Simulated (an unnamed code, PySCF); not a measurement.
Complex: H2O (SMILES O) (first 3 atoms) with CH4O (SMILES CO); geometry from B3LYP-D3(BJ)/def2-TZVP, rigid monomers moved along the line of their centres of mass till O1···H9 is 1.73 Å.
(charge 0, multiplicity 1):
```xyz
9

O      0.14488    -0.00836    -0.15267
H     -0.32317    -0.70631    -0.62398
H     -0.14575     0.81884    -0.55223
C      0.65177    -0.24145     3.24658
O     -0.51447    -0.05330     2.46832
H      1.15378    -1.19088     3.02253
H      0.34803    -0.25710     4.29370
H      1.37724     0.57074     3.11362
H     -0.26119    -0.03882     1.53279
```

Monomers are frozen at their geometry in the pair; levels with a basis set take the counterpoise correction.

Cores are frozen in the correlated methods. CBS(a, b) extrapolates the correlation energy as X⁻³ and adds the Hartree–Fock energy of set b.

Programs: unnamed code; PySCF for the dispersion terms. Values without a source in brackets are computed.

### Question
Estimate the interaction energy that r2SCAN-D3(BJ)/def2-TZVPPD returns for this input.

### Answer
-4.8 kcal/mol
